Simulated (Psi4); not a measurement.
**C2H4S (thiirane) at PBE/def2-SVP (density fitting with cc-pvdz-jkfit, sweep point 2)**

What is the vertical ionisation energy of C2H4S (thiirane) at PBE/def2-SVP (density fitting with cc-pvdz-jkfit, sweep point 2)? 

Program for the calculation: Psi4 1.11.

## (1) The molecule

The species is C2H4S (7 atoms), meant as a singlet with charge 0. As SMILES, `C1CS1`. Geometry: relaxed at PBE0-D4/def2-TZVP.

Bond lengths: C1–C2 1.478 Å, C1–S3 1.802 Å, C2–S3 1.802 Å, C1–H4 1.084 Å, C1–H5 1.084 Å, C2–H6 1.084 Å, C2–H7 1.084 Å. Some angles: C1–C2–S3 65.8°, C2–C1–S3 65.8°, C1–S3–C2 48.4°, C1–C2–H6 118.1°, C1–C2–H7 118.1°, S3–C2–H6 115.4°, S3–C2–H7 115.4°, C2–C1–H4 118.1°, C2–C1–H5 118.1°, S3–C1–H4 115.4°.

## (2) A single-point energy at PBE/def2-SVP (density fitting with cc-pvdz-jkfit, sweep point 2)

Input file run.py:

```python
import psi4

psi4.set_memory('1600 MB')
psi4.set_num_threads(1)
psi4.set_output_file('output.dat', False)

mol = psi4.geometry("""
C     -0.97466404     0.23334338    -0.98299774
C      1.13527187    -0.06818132     0.82291904
S     -1.69718193    -1.74535105     1.69145606
H     -0.84799570    -0.73402632    -2.78419019
H     -1.95029185     2.03381774    -1.03420931
H      1.61628275     1.52410191     2.01849206
H      2.71857890    -1.24372325     0.26849229
units bohr
symmetry c1
""")

psi4.set_options({
    'basis': 'def2-SVP',
    'puream': True,
    'scf_type': 'df',
    'dft_radial_points': 99,
    'dft_spherical_points': 590,
    'df_basis_scf': 'cc-pvdz-jkfit',
})

e_tot = psi4.energy('PBE', molecule=mol)
print(f'PBE energy: {e_tot:.10f} Eh')
```

The run is started by

```
$ python run.py
```

output.dat:

```text
[...]
  Running in c1 symmetry.
[...]
  Nuclear repulsion =  101.815066976049138
[...]
  Multiplicity = 1
[...]
  Nalpha       = 16
  Nbeta        = 16
[...]
    Number of basis functions: 66
[...]
   @DF-RKS iter   1:  -475.95293178116316    2.08193e-01   1.22999e-02 ADIIS/DIIS
[...]
   @DF-RKS iter   8:  -476.31811941764227   -5.73561e-08   6.69166e-07 DIIS
[...]
    Orbital Energies [Eh]
    ---------------------
    Doubly Occupied:
       1A    -88.015004     2A     -9.932742     3A     -9.932722
       4A     -7.660791     5A     -5.689601     6A     -5.686068
       7A     -5.675876     8A     -0.793938     9A     -0.552972
      10A     -0.551522    11A     -0.443526    12A     -0.407380
      13A     -0.339021    14A     -0.290315    15A     -0.285501
      16A     -0.186651
[...]
  @DF-RKS Final Energy:  -476.31811941764227
   => Energetics <=
    Nuclear Repulsion Energy =            101.8150669760491382
    One-Electron Energy =                -856.5867243450443311
    Two-Electron Energy =                 316.1925039810809039
    DFT Exchange-Correlation Energy =     -37.7389660297279832
    Empirical Dispersion Energy =           0.0000000000000000
    VV10 Nonlocal Energy =                  0.0000000000000000
    Total Energy =                       -476.3181194176422650
[...]
 Multipole Moments:
 ------------------------------------------------------------------------------------
     Multipole            Electronic (a.u.)      Nuclear  (a.u.)        Total (a.u.)
 ------------------------------------------------------------------------------------
 L = 1.  Multiply by 2.5417464519 to convert [e a0] to [Debye]
 Dipole X            :         -2.0396823            2.4299375            0.3902552
 Dipole Y            :         -2.0975672            2.4988984            0.4013312
 Dipole Z            :          2.0328049           -2.4217460           -0.3889411
 Magnitude           :                                                    0.6816458
[...]
```

On the terminal:

```text
PBE energy: -476.3181194176 Eh
```

Wall time 12 s (1 thread of Intel Xeon at 2.70GHz, shared host); peak memory 0.91 GiB.

## (3) The doublet cation at the same level

Input file c2h4s.py:

```python
import psi4

psi4.set_memory(1600000000)
psi4.set_num_threads(1)
psi4.set_output_file('output.dat', False)

mol = psi4.geometry("""
1 2
C     -0.97466404     0.23334338    -0.98299774
C      1.13527187    -0.06818132     0.82291904
S     -1.69718193    -1.74535105     1.69145606
H     -0.84799570    -0.73402632    -2.78419019
H     -1.95029185     2.03381774    -1.03420931
H      1.61628275     1.52410191     2.01849206
H      2.71857890    -1.24372325     0.26849229
units bohr
symmetry c1
""")

options = {'basis': 'def2-SVP', 'reference': 'uks', 'puream': True, 'scf_type': 'df', 'dft_radial_points': 99, 'dft_spherical_points': 590, 'df_basis_scf': 'cc-pvdz-jkfit', 'maxiter': 100}
psi4.set_options(options)

e_tot, wfn = psi4.energy('pbe', return_wfn=True)
print(f'pbe energy: {e_tot:.10f} Eh')
for k, v in sorted(psi4.core.scalar_variables().items()):
    print(f'{k:45s} {v:18.10f}')
```

The run is started by

```
$ python c2h4s.py
```

output.dat:

```text
[...]
  Running in c1 symmetry.
[...]
  Nuclear repulsion =  101.815066976049138
[...]
  Multiplicity = 2
[...]
  Nalpha       = 16
  Nbeta        = 15
[...]
    Number of basis functions: 66
[...]
   @DF-UKS iter   1:  -475.60651469506922    5.54610e-01   1.25086e-02 DIIS/ADIIS
[...]
   @DF-UKS iter   9:  -475.99078181740481   -1.73986e-08   3.35396e-07 DIIS
[...]
   @S^2 Observed:                7.532874448E-01
[...]
    Orbital Energies [Eh]
    ---------------------
    Alpha Occupied:
       1A    -88.372242     2A    -10.184413     3A    -10.184395
       4A     -8.015014     5A     -6.044754     6A     -6.038697
       7A     -6.034374     8A     -1.085794     9A     -0.843062
      10A     -0.801446    11A     -0.701603    12A     -0.674148
      13A     -0.580982    14A     -0.572186    15A     -0.558318
      16A     -0.528155
    Alpha Virtual:
      17A     -0.283976    18A     -0.230986    19A     -0.147234
      20A     -0.143095    21A     -0.110590    22A     -0.041687
      23A     -0.038617    24A      0.064478    25A      0.111261
[...]
  @DF-UKS Final Energy:  -475.99078181740481
   => Energetics <=
    Nuclear Repulsion Energy =            101.8150669760491382
    One-Electron Energy =                -847.2295603162763200
    Two-Electron Energy =                 306.8431301222054230
    DFT Exchange-Correlation Energy =     -37.4194185993830715
    Empirical Dispersion Energy =           0.0000000000000000
    VV10 Nonlocal Energy =                  0.0000000000000000
    Total Energy =                       -475.9907818174048089
[...]
 Multipole Moments:
 ------------------------------------------------------------------------------------
     Multipole            Electronic (a.u.)      Nuclear  (a.u.)        Total (a.u.)
 ------------------------------------------------------------------------------------
 L = 1.  Multiply by 2.5417464519 to convert [e a0] to [Debye]
 Dipole X            :         -2.1300470            2.4299375            0.2998905
 Dipole Y            :         -2.1904906            2.4988984            0.3084078
 Dipole Z            :          2.1228563           -2.4217460           -0.2988897
 Magnitude           :                                                    0.5238175
[...]
```

The script printed:

```text
pbe energy: -475.9907818174 Eh
CURRENT ENERGY                                   -475.9907818174
CURRENT REFERENCE ENERGY                         -475.9907818174
DD SOLVATION ENERGY                                 0.0000000000
DFT FUNCTIONAL TOTAL ENERGY                      -475.9907818174
DFT TOTAL ENERGY                                 -475.9907818174
DFT VV10 ENERGY                                     0.0000000000
DFT XC ENERGY                                     -37.4194185994
GRID ELECTRONS ALPHA                               16.0000002928
GRID ELECTRONS BETA                                15.0000003039
GRID ELECTRONS TOTAL                               31.0000005967
NUCLEAR REPULSION ENERGY                          101.8150669760
ONE-ELECTRON ENERGY                              -847.2295603163
PCM POLARIZATION ENERGY                             0.0000000000
PE ENERGY                                           0.0000000000
SCF ITERATION ENERGY                             -475.9907818174
SCF ITERATIONS                                      9.0000000000
SCF TOTAL ENERGY                                 -475.9907818174
TWO-ELECTRON ENERGY                               306.8431301222
XC GRID RADIAL POINTS                              99.0000000000
XC GRID SPHERICAL POINTS                          590.0000000000
XC GRID TOTAL POINTS                           384477.0000000000
```

Wall time 16 s (1 thread of Intel Xeon at 2.70GHz, shared host); peak memory 0.92 GiB.

## (4) Outcome

At PBE/def2-SVP (density fitting with cc-pvdz-jkfit, sweep point 2):

| quantity | value |
| --- | --- |
| singlet C2H4S: total energy | -476.31812 Eh |
| singlet C2H4S: dipole moment | 1.73 D |
| singlet C2H4S: HOMO energy | -5.08 eV |
| singlet C2H4S: LUMO energy | -0.34 eV |
| singlet C2H4S: HOMO–LUMO gap | 4.74 eV |
| doublet cation: total energy | -475.99078 Eh |
| doublet cation: HOMO energy (highest over α and β) | -14.37 eV |
| doublet cation: LUMO energy (lowest over α and β) | -12.60 eV |
| doublet cation: ⟨S²⟩ | 0.753 |
| vertical ionisation energy (to the doublet cation) | 8.907 eV |

**Reading.** The vertical ionisation energy comes to 8.91 eV (205 kcal/mol). The negative HOMO energy of the first species, 5.08 eV, lies 3.83 eV below that difference.
